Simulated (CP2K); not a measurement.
**C2H4OS (SMILES CC(=O)S) at B3LYP/6-31G(d) (spherical functions)**

What is the vertical ionisation energy of C2H4OS at B3LYP/6-31G* (spherical functions)? 

The calculation is run with CP2K 2026.2.

2 further runs of the same task are left out: 1 that didn't finish, 1 set aside as unsound or not needed.

### 1 The molecule

The species is C2H4OS (8 atoms), meant as a singlet with charge 0. As SMILES, `CC(=O)S`. The coordinates come from a PBE0-D4/def2-TZVP relaxation. This is one conformer, not always the lowest.

Bond lengths: C1–C2 1.502 Å, C2–O3 1.197 Å, C2–S4 1.790 Å, C1–H5 1.089 Å, C1–H6 1.091 Å, C1–H7 1.093 Å, S4–H8 1.343 Å. Angles: C1–C2–O3 124.3°, C1–C2–S4 112.8°, O3–C2–S4 122.9°, C2–C1–H5 109.1°, C2–C1–H6 111.9°, C2–C1–H7 108.4°, C2–S4–H8 94.2°, H5–C1–H6 110.6°, H5–C1–H7 108.7°, H6–C1–H7 108.0°.

### 2 A single-point energy at B3LYP/6-31G(d) (spherical functions)

Input file qs.inp:

```
&GLOBAL
 PROJECT qs
 RUN_TYPE ENERGY
 PRINT_LEVEL MEDIUM
&END GLOBAL

&FORCE_EVAL
 METHOD Quickstep
 &DFT
  BASIS_SET_FILE_NAME ./6_31gs.basis
  POTENTIAL_FILE_NAME POTENTIAL
  &QS
   METHOD GAPW
   EPS_DEFAULT 1.0E-10
  &END QS
  # real-space grids
  &MGRID
   CUTOFF 280
   REL_CUTOFF 50
   NGRIDS 4
  &END MGRID
  # no periodic images
  &POISSON
   PERIODIC NONE
   POISSON_SOLVER MULTIPOLE
  &END POISSON
  # self-consistent field
  &SCF
   SCF_GUESS ATOMIC
   EPS_SCF 1.0E-07
   MAX_SCF 100
   ADDED_MOS 10
   &DIAGONALIZATION
    ALGORITHM STANDARD
   &END DIAGONALIZATION
   &MIXING
    METHOD DIRECT_P_MIXING
    ALPHA 0.4
   &END MIXING
  &END SCF
  &XC
   &XC_FUNCTIONAL
    &HYB_GGA_XC_B3LYP
    &END HYB_GGA_XC_B3LYP
   &END XC_FUNCTIONAL
   # exact exchange
   &HF
    FRACTION 0.2
    &SCREENING
     EPS_SCHWARZ 1.0E-10
    &END SCREENING
    &MEMORY
     MAX_MEMORY 1050
    &END MEMORY
   &END HF
  &END XC
  # extra output
  &PRINT
   &MOMENTS
    PERIODIC F
    REFERENCE COM
    MAX_MOMENT 1
   &END MOMENTS
   &MO ON
    ENERGIES T
    OCCUPATION_NUMBERS T
    NDIGITS 6
    &EACH
     QS_SCF 0
    &END EACH
    ADD_LAST NUMERIC
   &END MO
   &LOWDIN ON
   &END LOWDIN
   &HIRSHFELD OFF
   &END HIRSHFELD
  &END PRINT
 &END DFT
 &SUBSYS
  # box in angstrom
  &CELL
   ABC 9 11.2 8.8
   PERIODIC NONE
  &END CELL
  &COORD
   C      0.009370     1.055190    -0.001860
   C      0.278630    -0.411990    -0.177640
   O      1.155120    -0.860900    -0.857880
   S     -0.880520    -1.440710     0.717560
   H      0.927940     1.610960    -0.185020
   H     -0.384160     1.280630     0.989940
   H     -0.737970     1.359090    -0.739990
   H     -0.368420    -2.592290     0.254890
  &END COORD
  &TOPOLOGY
   &CENTER_COORDINATES
   &END CENTER_COORDINATES
  &END TOPOLOGY
  &KIND C
   BASIS_SET 6-31Gs
   POTENTIAL ALL
   LEBEDEV_GRID 194
   RADIAL_GRID 100
  &END KIND
  &KIND O
   BASIS_SET 6-31Gs
   POTENTIAL ALL
   LEBEDEV_GRID 194
   RADIAL_GRID 100
  &END KIND
  &KIND S
   BASIS_SET 6-31Gs
   POTENTIAL ALL
   LEBEDEV_GRID 194
   RADIAL_GRID 100
  &END KIND
  &KIND H
   BASIS_SET 6-31Gs
   POTENTIAL ALL
   LEBEDEV_GRID 194
   RADIAL_GRID 100
  &END KIND
 &END SUBSYS
&END FORCE_EVAL
```

Started as:

```sh
OMP_NUM_THREADS=1 cp2k.psmp -i qs.inp > qs.out 2>&1
```

What it wrote:

```text
CP2K| version string:                                       CP2K version 2026.2
[...]
 GLOBAL| Method name                                                        CP2K
[...]
 GLOBAL| Run type                                                         ENERGY
[...]
 DFT| Spin restricted Kohn-Sham (RKS) calculation                            RKS
 DFT| Multiplicity                                                             1
[...]
 DFT| Charge                                                                   0
[...]
 FUNCTIONAL| HYB_GGA_XC_B3LYP:
[...]
 QS| Method:                                                                GAPW
[...]
 QS| Density cutoff [a.u.]:                                                140.0
[...]
 QS| Relative density cutoff [a.u.]:                                        25.0
[...]
                             - Atoms:                                          8
[...]
                             - Spherical basis functions:                     68
[...]
 Number of electrons:                                                         40
[...]
     1 P_Mix/Diag. 0.40E+00    6.9     0.52477420      -552.7083488456 -5.53E+02
[...]
    16 DIIS/Diag.  0.13E-06    2.5     0.00000002      -552.0274075514 -4.55E-13
  *** SCF run converged in    16 steps ***
[...]
  Overlap energy of the core charge distribution:               0.00000563952714
  Self energy of the core charge distribution:               -308.72100143028860
  Core Hamiltonian energy:                                   -247.30989064418986
  Hartree energy:                                              83.10173022300754
  Exchange-correlation energy:                                 -9.45259512066907
  Hartree-Fock Exchange energy:                                -9.00822160648188
[...]
                     Mulliken Population Analysis
 #  Atom  Element  Kind  Atomic population                           Net charge
       1     C        1          6.522797                             -0.522797
       2     C        1          5.745480                              0.254520
       3     O        2          8.364083                             -0.364083
       4     S        3         16.060696                             -0.060696
       5     H        4          0.805920                              0.194080
       6     H        4          0.822424                              0.177576
       7     H        4          0.803447                              0.196553
       8     H        4          0.875154                              0.124846
 # Total charge                             40.000000                 -0.000000
[...]
  Dipole moment [Debye]
    X= -0.9106826E+00 Y=  0.1059050E+01 Z=  0.5353577E+00  Total=      1.4958399
 ENERGY| Total FORCE_EVAL ( QS ) energy [hartree]           -552.027407551356305
[...]
```

It took 47 s on 1 thread of Arm Neoverse N1, shared host; peak memory 0.54 GiB.

### 3 The doublet cation, same level

Input file calc.inp:

```
&GLOBAL
  PROJECT_NAME calc
  RUN_TYPE ENERGY
  PRINT_LEVEL MEDIUM
&END GLOBAL

&FORCE_EVAL
  METHOD Quickstep
  &DFT
    BASIS_SET_FILE_NAME ./6_31gs.basis
    POTENTIAL_FILE_NAME POTENTIAL
    CHARGE 1
    MULTIPLICITY 2
    LSD T
    &QS
      METHOD GAPW
      EPS_DEFAULT 1.0E-10
    &END QS
    &MGRID
      CUTOFF 280
      REL_CUTOFF 50
      NGRIDS 4
    &END MGRID
    &POISSON
      PERIODIC NONE
      POISSON_SOLVER MULTIPOLE
    &END POISSON
    &SCF
      SCF_GUESS ATOMIC
      EPS_SCF 1.0E-07
      MAX_SCF 80
      ADDED_MOS 3
      &DIAGONALIZATION
        ALGORITHM STANDARD
      &END DIAGONALIZATION
      &MIXING
        METHOD DIRECT_P_MIXING
        ALPHA 0.4
      &END MIXING
    &END SCF
    &XC
      &XC_FUNCTIONAL
        &HYB_GGA_XC_B3LYP
        &END HYB_GGA_XC_B3LYP
      &END XC_FUNCTIONAL
      &HF
        FRACTION 0.2
        &SCREENING
          EPS_SCHWARZ 1.0E-10
        &END SCREENING
        &MEMORY
          MAX_MEMORY 1050
        &END MEMORY
      &END HF
    &END XC
    &PRINT
      &MOMENTS
        PERIODIC F
        REFERENCE COM
        MAX_MOMENT 1
      &END MOMENTS
      &MO ON
        ENERGIES T
        OCCUPATION_NUMBERS T
        NDIGITS 6
        &EACH
          QS_SCF 0
        &END EACH
        ADD_LAST NUMERIC
      &END MO
      &LOWDIN ON
      &END LOWDIN
      &HIRSHFELD OFF
      &END HIRSHFELD
    &END PRINT
  &END DFT
  &SUBSYS
    &CELL
      ABC 9 11.2 8.8
      PERIODIC NONE
    &END CELL
    &COORD
      C      0.009370     1.055190    -0.001860
      C      0.278630    -0.411990    -0.177640
      O      1.155120    -0.860900    -0.857880
      S     -0.880520    -1.440710     0.717560
      H      0.927940     1.610960    -0.185020
      H     -0.384160     1.280630     0.989940
      H     -0.737970     1.359090    -0.739990
      H     -0.368420    -2.592290     0.254890
    &END COORD
    &TOPOLOGY
      &CENTER_COORDINATES
      &END CENTER_COORDINATES
    &END TOPOLOGY
    &KIND C
      BASIS_SET 6-31Gs
      POTENTIAL ALL
      LEBEDEV_GRID 194
      RADIAL_GRID 100
    &END KIND
    &KIND O
      BASIS_SET 6-31Gs
      POTENTIAL ALL
      LEBEDEV_GRID 194
      RADIAL_GRID 100
    &END KIND
    &KIND S
      BASIS_SET 6-31Gs
      POTENTIAL ALL
      LEBEDEV_GRID 194
      RADIAL_GRID 100
    &END KIND
    &KIND H
      BASIS_SET 6-31Gs
      POTENTIAL ALL
      LEBEDEV_GRID 194
      RADIAL_GRID 100
    &END KIND
  &END SUBSYS
&END FORCE_EVAL
```

Started as:

```sh
OMP_NUM_THREADS=1 cp2k.psmp -i calc.inp > calc.out 2>&1
```

What it wrote (excerpt; [...] marks lines left out):

```text
CP2K| version string:                                       CP2K version 2026.2
[...]
 GLOBAL| Method name                                                        CP2K
[...]
 GLOBAL| Run type                                                         ENERGY
[...]
 DFT| Spin unrestricted (spin-polarized) Kohn-Sham calculation               UKS
 DFT| Multiplicity                                                             2
[...]
 DFT| Charge                                                                   1
[...]
 FUNCTIONAL| HYB_GGA_XC_B3LYP:
[...]
 QS| Method:                                                                GAPW
[...]
 QS| Density cutoff [a.u.]:                                                140.0
[...]
 QS| Relative density cutoff [a.u.]:                                        25.0
[...]
                             - Atoms:                                          8
[...]
                             - Spherical basis functions:                     68
[...]
 Number of electrons:                                                         20
[...]
     1 P_Mix/Diag. 0.40E+00    8.8     0.25650721      -544.3374302395 -5.44E+02
[...]
    73 DIIS/Diag.  0.33E-07    4.6     0.00000002      -551.6676569704 -7.96E-13
  *** SCF run converged in    73 steps ***
[...]
  Overlap energy of the core charge distribution:               0.00000563952714
  Self energy of the core charge distribution:               -308.72100143028860
  Core Hamiltonian energy:                                   -247.74806048749664
  Hartree energy:                                              83.53616979090195
  Exchange-correlation energy:                                 -9.15010437624210
  Hartree-Fock Exchange energy:                                -8.93704996328260
[...]
  Ideal and single determinant S**2 :                    0.750000       0.757382
[...]
                     Mulliken Population Analysis
 #  Atom  Element  Kind  Atomic population (alpha,beta) Net charge  Spin moment
       1     C        1         3.328396     3.208818    -0.537214     0.119577
       2     C        1         2.849573     2.917662     0.232766    -0.068089
[...]
  Dipole moment [Debye]
    X= -0.4017514E+00 Y=  0.1027055E+01 Z=  0.6496995E-01  Total=      1.1047478
 ENERGY| Total FORCE_EVAL ( QS ) energy [hartree]           -551.667656970366465
[...]
```

It took 5.7 min on 1 thread of Arm Neoverse N1, shared host; peak memory 0.66 GiB.

### 4 What came out

At B3LYP/6-31G* (spherical functions):

| quantity | value |
| --- | --- |
| singlet C2H4OS: total energy | -552.02741 Eh |
| singlet C2H4OS: dipole moment | 1.50 D |
| singlet C2H4OS: HOMO energy | -7.15 eV |
| singlet C2H4OS: LUMO energy | -0.49 eV |
| singlet C2H4OS: HOMO–LUMO gap | 6.66 eV |
| doublet cation: total energy | -551.66766 Eh |
| doublet cation: HOMO energy (highest over α and β) | -14.21 eV |
| doublet cation: LUMO energy (lowest over α and β) | -12.41 eV |
| doublet cation: ⟨S²⟩ | 0.757 |
| vertical ionisation energy (to the doublet cation) | 9.789 eV |

**Reading.** The vertical ionisation energy comes to 9.79 eV (945 kJ/mol). −ε(HOMO) before ionisation, 7.15 eV, is 2.64 eV below this ionisation energy.
